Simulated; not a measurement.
Input:
A basis named .json is the Basis Set Exchange file of that set.

Input:
```yaml
crystal:
  periodic: [false, false, false]
  atoms:
    - {symbol: S, position_ang: [-0.01709357, 0.00412436, 0.36533252]}
    - {symbol: O, position_ang: [0.02559840, 1.23445278, -0.37891730]}
    - {symbol: O, position_ang: [0.00858873, -1.24270151, -0.35174774]}
basis:
  gaussian:
    orbitals: aug-cc-pV_T+d_Z.json
    fitting: {mean_field: def2-universal-jkfit, correlation: aug-cc-pVTZ-RIFIT.json}
magnetization: {spin_polarized: true, initial_magnetization: 2}
correlation: {method: mp2, electrons: outside_noble_gas}
```

Q: What final total energy does it print?

A: -547.81803 Eh (RI-MP2/aug-cc-pV(T+d)Z). The basis has 147 functions.

This state (charge 0, triplet) is run at the relaxed geometry of the species with charge 0 and multiplicity 1, and is a spin state other than that species' own.
